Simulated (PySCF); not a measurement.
**C₅H₇P: NMR shifts and electronic excitations**

Wanted: the NMR shifts and electronic excitations of C₅H₇P (`C=CP=C=CC`), by calculation.

Computed with PySCF 2.14.0, with density-fitted response routines of our own, on a single molecule in the gas phase. Atoms are numbered from 0 throughout.

### Step 1. Starting geometry

13 atoms, charge 0, multiplicity 1; geometry from: GFN2-xTB, normal-mode sample at 300 K. It lies 1.16 eV above the xTB minimum.

Bonds of the start (Å): C0–C1 1.29, C1–P2 1.92, P2–C3 1.58, C3–C4 1.30, C4–C5 1.51, C0–H6 1.09, C0–H7 1.09, C1–H8 1.19, C4–H9 1.10, C5–H10 1.23, C5–H11 1.23, C5–H12 1.17.

### Step 2. NMR shieldings: PBE0/pcSseg-1

What the job is given:

```
{"job": {"kind": "nmr", "xc": "PBE0", "basis": "pcSseg-1"}, "charge": 0, "multiplicity": 1}
C     -3.231368    -0.411710     0.439883
C     -1.961085    -0.182783     0.465867
P     -0.919038     0.453999    -1.010216
C      0.424842     0.729894    -0.225174
C      1.575515     0.876408     0.356233
C      2.510747    -0.307434     0.484841
H     -3.733820    -0.979895     1.225218
H     -3.921116    -0.024061    -0.312443
H     -1.249010    -0.513984     1.356021
H      1.835823     1.734466     1.000419
H      2.254805    -0.925679     1.519197
H      3.692787     0.033216     0.425285
H      2.202455    -1.100904    -0.317495
```

Level: GIAO PBE0/pcSseg-1 NMR shielding, non-relativistic, gas phase.

On the command line:

```bash
OMP_NUM_THREADS=1 python probes_run.py task.json out
```

The driver reads the jobs from task.json and runs them one after another.

What it wrote:

```text
coarse grid: 11400 points
cycle   1  E = -535.4818535616  dE =  5.058e-01  |g| = 3.607e-01  |ddm| = 3.363e+00
cycle   2  E = -535.4561381500  dE =  2.572e-02  |g| = 4.663e-01  |ddm| = 7.406e-01
cycle   3  E = -535.5150270480  dE = -5.889e-02  |g| = 1.125e-01  |ddm| = 5.400e-01
cycle   4  E = -535.5185082196  dE = -3.481e-03  |g| = 2.757e-02  |ddm| = 1.414e-01
cycle   5  E = -535.5187021531  dE = -1.939e-04  |g| = 8.974e-03  |ddm| = 3.829e-02
cycle   6  E = -535.5187286265  dE = -2.647e-05  |g| = 1.463e-03  |ddm| = 1.457e-02
cycle   7  E = -535.5187289627  dE = -3.362e-07  |g| = 7.112e-04  |ddm| = 2.330e-03
final grid: 105576 points
cycle   8  E = -535.5569547297  dE = -1.486e-05  |g| = 6.410e-03  |ddm| = 2.402e-02
cycle   9  E = -535.5569397215  dE =  1.501e-05  |g| = 9.647e-03  |ddm| = 1.540e-02
cycle  10  E = -535.5569657203  dE = -2.600e-05  |g| = 1.531e-03  |ddm| = 1.072e-02
cycle  11  E = -535.5569664031  dE = -6.827e-07  |g| = 2.332e-04  |ddm| = 1.804e-03
cycle  12  E = -535.5569664165  dE = -1.345e-08  |g| = 9.244e-05  |ddm| = 3.339e-04
cycle  13  E = -535.5569664187  dE = -2.160e-09  |g| = 3.006e-05  |ddm| = 1.023e-04
cycle  14  E = -535.5569664189  dE = -2.178e-10  |g| = 6.269e-06  |ddm| = 3.071e-05
converged SCF energy = -535.5569664189

GIAO shielding tensors (ppm)
atom      isotropic    diamagn.    paramagn.     s11        s22        s33       span
  0 C       58.761     251.777    -193.016    -51.801     64.983    163.102    214.903
  1 C       32.062     264.427    -232.365    -59.656     37.641    118.199    177.855
  2 P      247.951     970.486    -722.535     91.767    221.595    430.492    338.725
  3 C      -72.580     265.892    -338.472   -151.208    -53.432    -13.099    138.109
  4 C       69.995     261.697    -191.702    -29.359     90.130    149.215    178.575
  5 C      142.203     251.910    -109.707    129.900    134.218    162.491     32.591
  6 H       25.576      28.221      -2.645     22.974     24.294     29.460      6.486
  7 H       25.563      29.459      -3.897     23.161     24.847     28.679      5.518
  8 H       23.669      31.860      -8.191     21.143     22.808     27.055      5.912
  9 H       24.926      30.747      -5.821     23.028     25.070     26.680      3.651
 10 H       25.882      27.072      -1.190     22.333     24.878     30.435      8.102
 11 H       26.331      24.757       1.574     22.973     24.224     31.796      8.823
 12 H       27.234      29.051      -1.817     24.628     27.184     29.889      5.261
```

It took 13 s on 1 thread of Arm Neoverse V1, shared host; peak memory 0.69 GiB.

The references, computed at this level on geometries of the same kind, shield at (ppm): 1H TMS 31.72, 13C TMS 186.9, 31P H3PO4 318.4. Their shielding less the atom's gives the shift. The references are single molecules in the gas phase. Each atom is listed at this fixed geometry, with no averaging over motion; a spectrum would average atoms that exchange fast.

| atoms | environment | σ (ppm) | δ (ppm) |
| --- | --- | --- | --- |
| C3 | cumulene carbon | -72.6 | 259.5 |
| C1 | alkene CH | 32.1 | 154.9 |
| C0 | terminal =CH2 carbon | 58.8 | 128.2 |
| C4 | alkene CH | 70.0 | 116.9 |
| C5 | allylic methyl carbon | 142.2 | 44.7 |
| H8 | hydrogen on an alkene CH | 23.67 | 8.05 |
| H9 | hydrogen on an alkene CH | 24.93 | 6.79 |
| H7 | hydrogen on a terminal =CH2 carbon | 25.56 | 6.15 |
| H6 | hydrogen on a terminal =CH2 carbon | 25.58 | 6.14 |
| H10 | hydrogen on an allylic methyl carbon | 25.88 | 5.83 |
| H11 | hydrogen on an allylic methyl carbon | 26.33 | 5.39 |
| H12 | hydrogen on an allylic methyl carbon | 27.23 | 4.48 |
| P2 | phosphorus bonded to 2 C | 248.0 | 70.4 |

Charges from the same density, by scheme (e):

| atoms | Mulliken | IAO | Hirshfeld | ESP fit |
| --- | --- | --- | --- | --- |
| C0 | -0.13 | -0.30 | -0.10 | -0.44 |
| C1 | -0.48 | -0.28 | -0.09 | 0.01 |
| P2 | 0.40 | 0.38 | 0.09 | -0.01 |
| C3 | -0.27 | -0.30 | -0.09 | -0.23 |
| C4 | -0.18 | -0.15 | -0.05 | 0.12 |
| C5 | -0.36 | -0.34 | -0.09 | -0.45 |

Mayer bond orders: C0–C1 1.95, C1–P2 0.88, P2–C3 1.86, C3–C4 1.82, C4–C5 1.03.

### Step 3. Ultraviolet spectrum: CAM-B3LYP/def2-SVPD

The job, as its differences from that of step 2:

```diff
@@ -1,2 +1,2 @@
-{"job": {"kind": "nmr", "xc": "PBE0", "basis": "pcSseg-1"}, "charge": 0, "multiplicity": 1}
+{"job": {"kind": "uv", "xc": "CAM-B3LYP", "basis": "def2-SVPD", "nstates": 5, "ntriplets": 2}, "charge": 0, "multiplicity": 1}
 C     -3.231368    -0.411710     0.439883
```

With the program's defaults for keys left out, this is: TDDFT CAM-B3LYP/def2-SVPD, vertical, gas phase, core orbitals frozen in the response.

What it wrote:

```text
coarse grid: 11400 points
cycle   1  E = -535.5082237612  dE =  5.346e-01  |g| = 2.587e-01  |ddm| = 5.411e+00
cycle   2  E = -535.5204152492  dE = -1.219e-02  |g| = 2.048e-01  |ddm| = 8.067e-01
cycle   3  E = -535.5311290197  dE = -1.071e-02  |g| = 6.165e-02  |ddm| = 3.733e-01
cycle   4  E = -535.5320265160  dE = -8.975e-04  |g| = 2.697e-02  |ddm| = 1.207e-01
cycle   5  E = -535.5322381685  dE = -2.117e-04  |g| = 5.055e-03  |ddm| = 5.341e-02
cycle   6  E = -535.5322477949  dE = -9.626e-06  |g| = 1.452e-03  |ddm| = 1.285e-02
final grid: 105576 points
cycle   7  E = -535.6130259699  dE = -2.024e-05  |g| = 2.400e-03  |ddm| = 6.210e-02
cycle   8  E = -535.6130259903  dE = -2.042e-08  |g| = 2.503e-03  |ddm| = 7.277e-03
cycle   9  E = -535.6130275617  dE = -1.571e-06  |g| = 2.883e-04  |ddm| = 3.326e-03
cycle  10  E = -535.6130275831  dE = -2.145e-08  |g| = 1.652e-04  |ddm| = 6.578e-04
cycle  11  E = -535.6130275926  dE = -9.512e-09  |g| = 2.747e-05  |ddm| = 3.445e-04
cycle  12  E = -535.6130275930  dE = -4.029e-10  |g| = 1.194e-05  |ddm| = 9.836e-05
converged SCF energy = -535.6130275930

Static polarisability (au): isotropic 99.043, principal 64.218 78.781 154.130

Singlet excitations
state   eV       nm        f      main configurations
  1   4.2210    293.7   0.00603   H->L 0.70, H-1->L 0.27
  2   4.8592    255.2   0.00583   H->L+1 0.53, H-1->L+1 0.19, H-1->L 0.13
  3   5.3830    230.3   0.15002   H-1->L 0.41, H-1->L+1 0.37, H->L 0.16
  4   6.0105    206.3   0.01188   H-3->L 0.58, H->L+3 0.21, H-2->L 0.11
  5   6.0668    204.4   0.86092   H->L+1 0.36, H-1->L+1 0.36, H-1->L 0.12

Triplet excitations (Tamm-Dancoff, eV): 3.1279 3.7690
```

Run time: 21 s. Hardware: 1 thread of Arm Neoverse V1, shared host; peak memory 0.78 GiB.

Frontier orbitals and where they lie:

| orbital | eV | atoms |
| --- | --- | --- |
| HOMO−3 | -10.22 | C3 22 %, P2 22 %, C1 15 % |
| HOMO−2 | -10.11 | C1 29 %, C0 23 %, P2 20 % |
| HOMO−1 | -8.44 | P2 29 %, C3 26 %, C4 12 % |
| HOMO | -8.06 | P2 28 %, C3 24 %, C1 14 % |
| LUMO | -0.28 | P2 32 %, C3 27 %, C0 10 % |
| LUMO+1 | 0.53 | C4 27 %, C3 23 %, P2 18 % |
| LUMO+2 | 1.37 | C5 23 %, C4 13 %, C3 12 % |

With each of the 5 states as a Gaussian band of 0.4 eV half-width at 1/e, the curve within the window shown has maxima at 205 nm (ε 36,000) L/(mol cm). Beyond the last state computed it falls off for lack of states. The curve at chosen wavelengths:

```tsv
nm	ε (L/mol/cm)
195	20094
201	32857
207	34875
213	26567
219	16804
224	11541
230	8260
236	6216
242	4355
248	2727
254	1556
260	859
266	502
271	362
277	294
283	276
289	272
295	261
301	238
307	204
313	163
318	130
324	94
330	65
336	43
342	27
```

Further results of this job:

| property | computed |
| --- | --- |
| dipole moment (D) | 1.49 |
| polarisability (Å³) | 14.68 |
| HOMO–LUMO gap (eV) | 7.78 |
| −ε(HOMO) (eV) | 8.06 |

### Step 4. Outcome

```
                                quantity                                         value
  13C shifts against TMS (PBE0/pcSseg-1)          259.5, 154.9, 128.2, 116.9, 44.7 ppm
   1H shifts against TMS (PBE0/pcSseg-1)  8.05, 6.79, 6.15, 6.14, 5.83, 5.39, 4.48 ppm
31P shifts against H3PO4 (PBE0/pcSseg-1)                                      70.4 ppm
    lowest singlet (CAM-B3LYP/def2-SVPD)                   4.22 eV (294 nm), f = 0.006
brightest single state of those computed                   state 5, 6.07 eV, f = 0.861
                          lowest triplet                                       3.13 eV
```

In words: Shifts at one fixed geometry are not the observed spectrum, which averages over the motion. At PBE0/pcSseg-1: Shielding is most anisotropic at P2 (span 339 ppm, paramagnetic term -723 ppm). The lowest singlet, at 4.22 eV, is HOMO→LUMO 0.70, HOMO−1→LUMO 0.27 and is weak; of the 5 states computed, the strongest absorption comes from state 5 at 6.07 eV (the last computed, so partners may be missing). The lowest triplet lies 1.09 eV below the lowest singlet (triplets in Tamm-Dancoff, singlets in full TDDFT).
